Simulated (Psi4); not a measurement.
**MgHOF (SMILES [OH][Mg][F]): wB97X-D3(BJ)/cc-pVQZ (density fitting)**

What is the vertical ionisation energy of MgHOF at wB97X-D3(BJ)/cc-pVQZ (density fitting)? 

The results are computed with Psi4 1.11.

3 further runs of the same task are left out: 1 that didn't finish, 2 set aside as unsound or not needed.

## 1. The molecule

MgHOF: 4 atoms, total charge 0, spin state singlet. As SMILES, `[OH][Mg][F]`. Geometry: relaxed at PBE0-D4/def2-TZVP.

Bond lengths: O1–Mg2 1.754 Å, Mg2–F3 1.751 Å, O1–H4 0.947 Å. Angles: O1–Mg2–F3 178.3°, Mg2–O1–H4 165.3°.

## 2. The charge distribution at wB97X-D3(BJ)/cc-pVQZ (density fitting)

File input.json:

```json
{
  "schema_name": "qcschema_input",
  "schema_version": 1,
  "molecule": {
    "schema_name": "qcschema_molecule",
    "schema_version": 2,
    "symbols": ["O", "Mg", "F", "H"],
    "geometry": [-0.04119603, 1.98345654, -0.41177132, -0.05461309, -1.27972253, 0.16478412, -0.1525009, -4.5449803, 0.68956106, 0.35318981, 3.72729581, -0.4809353],
    "molecular_charge": 0,
    "molecular_multiplicity": 1
  },
  "driver": "energy",
  "model": {
    "method": "wb97x-d3bj",
    "basis": "cc-pVQZ"
  },
  "keywords": {
    "scf_properties": ["MULLIKEN_CHARGES", "QUADRUPOLE", "MAYER_INDICES"]
  }
}
```

The run is started by

```
psi4 --qcschema input.json -n 1 --memory 1600MB
```

stdout:

```text
[...]
  Running in c1 symmetry.
[...]
  Nuclear repulsion =   80.401554723972538
[...]
  Multiplicity = 1
[...]
  Nalpha       = 15
  Nbeta        = 15
[...]
    Number of basis functions: 199
[...]
   @DF-RKS iter   1:  -375.64095921087596   -8.76425e-01   5.03547e-03 ADIIS/DIIS
[...]
   @DF-RKS iter   8:  -375.98672771810084   -2.41243e-08   1.42565e-07 DIIS
[...]
    Orbital Energies [Eh]
    ---------------------
    Doubly Occupied:
       1A    -46.882218     2A    -24.661835     3A    -19.159471
       4A     -3.237734     5A     -1.976552     6A     -1.976471
       7A     -1.968821     8A     -1.201893     9A     -1.056215
      10A     -0.577090    11A     -0.485867    12A     -0.463435
      13A     -0.463430    14A     -0.401216    15A     -0.400244
[...]
  @DF-RKS Final Energy:  -375.98672771810084
   => Energetics <=
    Nuclear Repulsion Energy =             80.4015547239725379
    One-Electron Energy =                -685.0709125475345900
    Two-Electron Energy =                 254.9507301959308734
    DFT Exchange-Correlation Energy =     -26.2640942591058710
    Empirical Dispersion Energy =          -0.0040058313638098
    VV10 Nonlocal Energy =                  0.0000000000000000
    Total Energy =                       -375.9867277181008376
[...]
 Multipole Moments:
 ------------------------------------------------------------------------------------
     Multipole            Electronic (a.u.)      Nuclear  (a.u.)        Total (a.u.)
 ------------------------------------------------------------------------------------
 L = 1.  Multiply by 2.5417464519 to convert [e a0] to [Debye]
 Dipole X            :         -0.0874388            0.2513479            0.1639091
 Dipole Y            :         -3.3770358            4.1227903            0.7457545
 Dipole Z            :          0.5512881           -0.5837800           -0.0324919
 Magnitude           :                                                    0.7642458
 L = 2.  Multiply by 1.3450342976 to convert [e a0^2] to [Debye ang]
 Quadrupole XX       :        -13.4936738            0.2516259          -13.2420479
 Quadrupole XY       :         -4.7353756            5.3243750            0.5889994
[...]
  Mulliken Charges: (a.u.)
   Center  Symbol    Alpha    Beta     Spin     Total
       1     O     4.25575  4.25575  0.00000 -0.51150
       2    MG     5.61089  5.61089  0.00000  0.77822
       3     F     4.73245  4.73245  0.00000 -0.46489
       4     H     0.40092  0.40092  0.00000  0.19817
   Total alpha = 15.00000, Total beta = 15.00000, Total charge = -0.00000
  Mayer Bond Indices:
[...]
```

The result, in JSON:

```text
{
 "driver": "energy",
 "model": {
  "method": "wb97x-d3bj",
  "basis": "cc-pVQZ"
 },
 "success": true,
 "return_result": -375.98672771810084,
 "properties": {
  "calcinfo_nbasis": 199,
  "calcinfo_nmo": 199,
  "calcinfo_nalpha": 15,
  "calcinfo_nbeta": 15,
  "calcinfo_natom": 4,
  "nuclear_repulsion_energy": 80.40155472397254,
  "return_energy": -375.98672771810084,
  "scf_one_electron_energy": -685.0709125475346,
  "scf_two_electron_energy": 254.95073019593087,
  "scf_xc_energy": -26.26409425910587,
  "scf_dispersion_correction_energy": -0.004005831363809803,
  "scf_dipole_moment": [0.16390913984259284, 0.7457544743240541, -0.032491885581901414],
  "scf_total_energy": -375.98672771810084,
  "scf_iterations": 8
 }
}
```

It took 11 s on 1 thread of Intel Xeon Platinum 8488C (Sapphire Rapids), shared host; peak memory 1.1 GiB.

Atomic charges (e):

```csv
atom,Mulliken
O1,-0.511
Mg2,+0.778
F3,-0.465
H4,+0.198
```

## 3. The doublet cation, same level

File input.inp:

```
memory 1600 mb

molecule geom {
  1 2
  O     -0.021800     1.049600    -0.217900
  Mg    -0.028900    -0.677200     0.087200
  F     -0.080700    -2.405100     0.364900
  H      0.186900     1.972400    -0.254500
}

set reference uks

e_tot, wfn = energy("wb97x-d3bj/cc-pVQZ", return_wfn=True)
oeprop(wfn, "MULLIKEN_CHARGES", "QUADRUPOLE", "MAYER_INDICES")
```

The run is started by

```
psi4 input.inp input.out -n 1
```

input.out, shortened:

```text
[...]
  Running in c1 symmetry.
[...]
  Nuclear repulsion =   80.401554653713859
[...]
  Multiplicity = 2
[...]
  Nalpha       = 15
  Nbeta        = 14
[...]
    Number of basis functions: 199
[...]
   @DF-UKS iter   1:  -375.42113010841246   -6.56596e-01   3.30640e-03 ADIIS/DIIS
[...]
   @DF-UKS iter  12:  -375.56829458053920   -6.69340e-08   2.39041e-07 DIIS
[...]
   @S^2 Observed:                7.522416402E-01
[...]
  @DF-UKS Final Energy:  -375.56829458053920
   => Energetics <=
    Nuclear Repulsion Energy =             80.4015546537138590
    One-Electron Energy =                -676.3144485964744490
    Two-Electron Energy =                 246.4590611732512571
    DFT Exchange-Correlation Energy =     -26.1104559796676625
    Empirical Dispersion Energy =          -0.0040058313622306
    VV10 Nonlocal Energy =                  0.0000000000000000
    Total Energy =                       -375.5682945805392023
[...]
 Multipole Moments:
 ------------------------------------------------------------------------------------
     Multipole            Electronic (a.u.)      Nuclear  (a.u.)        Total (a.u.)
 ------------------------------------------------------------------------------------
 L = 1.  Multiply by 2.5417464519 to convert [e a0] to [Debye]
 Dipole X            :          0.0109283            0.2513479            0.2622762
 Dipole Y            :         -0.4228835            4.1227903            3.6999068
 Dipole Z            :          0.0825468           -0.5837800           -0.5012332
 Magnitude           :                                                    3.7429045
 L = 2.  Multiply by 1.3450342976 to convert [e a0^2] to [Debye ang]
 Quadrupole XX       :        -11.3620782            0.2516259          -11.1104524
 Quadrupole XY       :         -4.4347763            5.3243750            0.8895986
[...]
  Mulliken Charges: (a.u.)
   Center  Symbol    Alpha    Beta     Spin     Total
       1     O     4.47642  3.45996  1.01646  0.06362
       2    MG     5.51331  5.50824  0.00507  0.97845
       3     F     4.68510  4.68177  0.00333 -0.36687
       4     H     0.32517  0.35003 -0.02487  0.32480
   Total alpha = 15.00000, Total beta = 14.00000, Total charge =  1.00000
  Mayer Bond Indices:
  Total Bond Index:
  Irrep: 1 Size: 4 x 4
[...]
```

It took 17 s on 1 thread of Intel Xeon Platinum 8488C (Sapphire Rapids), shared host; peak memory 1.1 GiB.

Atomic charges (e):

```csv
atom,Mulliken
O1,+0.064
Mg2,+0.978
F3,-0.367
H4,+0.325
```

## 4. Summary of results

At wB97X-D3(BJ)/cc-pVQZ (density fitting):

| quantity | value |
| --- | --- |
| singlet MgHOF: total energy | -375.98673 Eh |
| singlet MgHOF: dipole moment | 1.94 D |
| singlet MgHOF: HOMO energy | -10.89 eV |
| singlet MgHOF: LUMO energy | 0.17 eV |
| singlet MgHOF: HOMO–LUMO gap | 11.06 eV |
| singlet MgHOF: dispersion energy | -10.52 kJ/mol |
| doublet cation: total energy | -375.56829 Eh |
| doublet cation: HOMO energy (highest over α and β) | -17.11 eV |
| doublet cation: LUMO energy (lowest over α and β) | -12.03 eV |
| doublet cation: dispersion energy | -10.52 kJ/mol |
| doublet cation: ⟨S²⟩ | 0.752 |
| vertical ionisation energy (to the doublet cation) | 11.386 eV |

The vertical ionisation energy comes to 11.39 eV (1099 kJ/mol). The negative HOMO energy of the first species, 10.89 eV, lies 0.49 eV below that difference. Mulliken charges (doublet cation) run from -0.37 on F3 to +0.98 on Mg2; in a basis this large or diffuse they mean little.
